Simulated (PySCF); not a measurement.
Donors bound to Al(F)3. Gas-phase values, no solvent. One relaxed conformer stands for each flexible species; it need not be the lowest. Strings in code marks are SMILES.

The HOMO–LUMO gap from two functionals at the same geometries (B3LYP-D3(BJ)/def2-SVP), both in PySCF: PBE-D3(BJ)/def2-TZVP and B3LYP-D3(BJ)/def2-TZVP. B3LYP has the VWN-RPA correlation part, as in Gaussian. 

```csv
species,PBE-D3(BJ)/def2-TZVP (eV)
free Lewis acid,7.11
free base O(CH3)2 (`COC`),6.38
adduct with CH3CN,5.46
free base CH3OH (`CO`),6.37
```

Problem. What does B3LYP-D3(BJ)/def2-TZVP give for each?

Solution. 
- free Lewis acid: 9.41
- free base O(CH3)2 (`COC`): 8.22
- adduct with CH3CN: 8.01
- free base CH3OH (`CO`): 8.32
Over these rows, drawn at random from the members with no instability flagged (it was tested for open shells, ions and some series alone), PBE minus B3LYP-D3(BJ): mean -2.16 eV, from -2.55 eV to -1.83 eV.
